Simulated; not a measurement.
Input file:

```yaml
crystal:
  periodic: [false, false, false]
  atoms:
    - {symbol: B, position_ang: [0.000000, 0.000000, 1.366795]}
    - {symbol: B, position_ang: [0.000000, 0.000000, -1.839825]}
    - {symbol: H, position_ang: [0.000000, 2.119837, 2.536822]}
    - {symbol: H, position_ang: [0.000000, -2.119837, 2.536822]}
basis:
  gaussian: {orbitals: 6-31G}
magnetization: {spin_polarized: true, initial_magnetization: 2}
correlation: {method: ccsdt, electrons: valence}
scf: {lower_state_search: light}
```

```sh
$ dft run in.yaml --threads 1 --pin off --events-out ev --progress --plain --max-ram 2393MiB
```

The program prints:

```
496 factors; integrals over basis functions are off by at most 6.9e-8 eV
mean field evaluation 1: about -1357.9667 eV, gradient 8.2e0 eV
mean field evaluation 2: about -1357.9683 eV, gradient 8.2e0 eV
mean field evaluation 4: about -1360.7194 eV, gradient 3.9e0 eV
mean field evaluation 8: about -1361.8177 eV, gradient 1.7e-1 eV
mean field evaluation 16: about -1361.3922 eV, gradient 4.3e0 eV
mean field evaluation 32: about -1361.5928 eV, gradient 8.5e-3 eV
mean field evaluation 64: about -1361.3421 eV, gradient 2.0e-2 eV
mean field evaluation 96: about -1359.8343 eV, gradient 6.7e0 eV
mean field evaluation 128: about -1361.8553 eV, gradient 3.3e-1 eV
mean field evaluation 160: about -1361.7864 eV, gradient 1.5e0 eV
...
cycle  41  -3.05086584 eV  change   -3.2e-7 eV  update   8.9e-7
cycle  42  -3.05086638 eV  change   -5.4e-7 eV  update   6.7e-7
cycle  43  -3.05086706 eV  change   -6.8e-7 eV  update   5.0e-7
cycle  44  -3.05086772 eV  change   -6.7e-7 eV  update   4.4e-7
cycle  45  -3.05086866 eV  change   -9.4e-7 eV  update   3.8e-7
cycle  46  -3.05086936 eV  change   -7.0e-7 eV  update   2.8e-7
cycle  47  -3.05086976 eV  change   -3.9e-7 eV  update   2.1e-7
cycle  48  -3.05086996 eV  change   -2.1e-7 eV  update   1.7e-7
cycle  49  -3.05087032 eV  change   -3.6e-7 eV  update   1.5e-7
cycle  50  -3.05087040 eV  change   -7.2e-8 eV  update   1.2e-7
Total energy: -1364.90362057 eV, -50.1592828910 hartree
```

Ran on 1 thread of Arm Neoverse V2, shared host: 6 s wall, 0.15 GiB peak host memory.
